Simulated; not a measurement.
Band gap of rock-salt SrS at several levels of theory

No measured value is used here.

```csv
level (code),value (eV),cell (Å³/atom)
LDA+SOC,2.20 (indirect),26.87
PBE+SOC,2.41 (indirect),26.87
RPBE,2.59,26.87
r²SCAN+SOC,2.83 (indirect),26.87
B3LYP (VWN-RPA form),3.89,26.87
HSE06+SOC,3.38 (indirect),26.87
PBE0,…,27.45
r²SCAN0,4.36,26.87
Hartree–Fock,9.63,26.87
```

Task: What belongs in the gaps?

Result: 
- PBE0, value (eV): 4.15

Computed values are for a static lattice. Spin–orbit coupling is included only where a level's name says +SOC; with heavier elements it mostly lowers gaps and can invert bands.  Values are at a fixed cell, not relaxed at this level and not confirmed as the measured one; PBE0 at the level's own relaxed cell. Cutoffs and k meshes differ between the levels. The program's density-functional and Hartree–Fock values are scalar-relativistic unless marked +SOC, with PAW data made under PBE.
